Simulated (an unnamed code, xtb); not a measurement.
Stretching the O1–H2 bond in OH (multiplicity 2 held). Energies count from the point at 0.977 Å.


U- levels take the lowest unrestricted solution at each point, which mixes spins at long bonds. Active spaces are followed from rest. Full CI gives the lowest state of the spin. Left out are points that failed, MP2 points that dive below the minimum, coupled-cluster points behind a jump of the amplitudes or a sharp parting from full CI or MRCI, small-basis points behind a change of solution, and semi-empirical points at long bonds. Levels need not reach the same state.

Correlated levels freeze the cores.

The values were computed with the unnamed code (Gaussian basis) for Hartree–Fock, density functionals and correlated methods; xtb for the GFN methods. Values without a source in brackets are computed. The GFN methods have no spin term and hold the electronic entropy of 300 K.

Energies in kcal/mol.

```json
[
 {"R (Å)": "0.781", "GFN2-xTB": "___", "U-CCSD(T)/cc-pVDZ": "35.8", "FIC-MRCISD on CASSCF(7,5)/cc-pVDZ": "35.7", "FCI/cc-pVDZ": "35.9"},
 {"R (Å)": "0.879", "GFN2-xTB": "4.5", "U-CCSD(T)/cc-pVDZ": "7.1", "FIC-MRCISD on CASSCF(7,5)/cc-pVDZ": "7.1", "FCI/cc-pVDZ": "7.1"},
 {"R (Å)": "0.977", "GFN2-xTB": "0.0", "U-CCSD(T)/cc-pVDZ": "0.0", "FIC-MRCISD on CASSCF(7,5)/cc-pVDZ": "0.0", "FCI/cc-pVDZ": "0.0"},
 {"R (Å)": "1.074", "GFN2-xTB": "___", "U-CCSD(T)/cc-pVDZ": "4.0", "FIC-MRCISD on CASSCF(7,5)/cc-pVDZ": "4.0", "FCI/cc-pVDZ": "3.9"},
 {"R (Å)": "1.172", "GFN2-xTB": "13.8", "U-CCSD(T)/cc-pVDZ": "13.4", "FIC-MRCISD on CASSCF(7,5)/cc-pVDZ": "13.4", "FCI/cc-pVDZ": "13.3"},
 {"R (Å)": "1.319", "GFN2-xTB": "30.6", "U-CCSD(T)/cc-pVDZ": "31.0", "FIC-MRCISD on CASSCF(7,5)/cc-pVDZ": "30.9", "FCI/cc-pVDZ": "30.7"},
 {"R (Å)": "1.465", "GFN2-xTB": "48.5", "U-CCSD(T)/cc-pVDZ": "48.5", "FIC-MRCISD on CASSCF(7,5)/cc-pVDZ": "47.9", "FCI/cc-pVDZ": "47.8"},
 {"R (Å)": "1.709", "GFN2-xTB": "76.5", "U-CCSD(T)/cc-pVDZ": "71.5", "FIC-MRCISD on CASSCF(7,5)/cc-pVDZ": "69.8", "FCI/cc-pVDZ": "70.0"},
 {"R (Å)": "1.954", "GFN2-xTB": "99.5", "U-CCSD(T)/cc-pVDZ": "85.4", "FIC-MRCISD on CASSCF(7,5)/cc-pVDZ": "82.4", "FCI/cc-pVDZ": "83.0"},
 {"R (Å)": "2.247", "GFN2-xTB": "119.9", "U-CCSD(T)/cc-pVDZ": "91.9", "FIC-MRCISD on CASSCF(7,5)/cc-pVDZ": "89.2", "FCI/cc-pVDZ": "90.1"},
 {"R (Å)": "2.637", "GFN2-xTB": "137.0", "U-CCSD(T)/cc-pVDZ": "93.7", "FIC-MRCISD on CASSCF(7,5)/cc-pVDZ": "92.1", "FCI/cc-pVDZ": "93.2"},
 {"R (Å)": "3.126", "GFN2-xTB": "left out", "U-CCSD(T)/cc-pVDZ": "94.1", "FIC-MRCISD on CASSCF(7,5)/cc-pVDZ": "93.0", "FCI/cc-pVDZ": "94.1"},
 {"R (Å)": "3.907", "GFN2-xTB": "left out", "U-CCSD(T)/cc-pVDZ": "94.2", "FIC-MRCISD on CASSCF(7,5)/cc-pVDZ": "93.2", "FCI/cc-pVDZ": "94.4"}
]
```

### Question
What belongs in the gaps?

### Answer

- 1.074, GFN2-xTB: 4.8
- 0.781, GFN2-xTB: 28.8

Doubts at one or more of the structures used: a spin-contaminated determinant (U-CCSD(T)/cc-pVDZ); T1 above 0.05 (U-CCSD(T)/cc-pVDZ).

The unnamed code is a quantum-chemistry and plane-wave program.
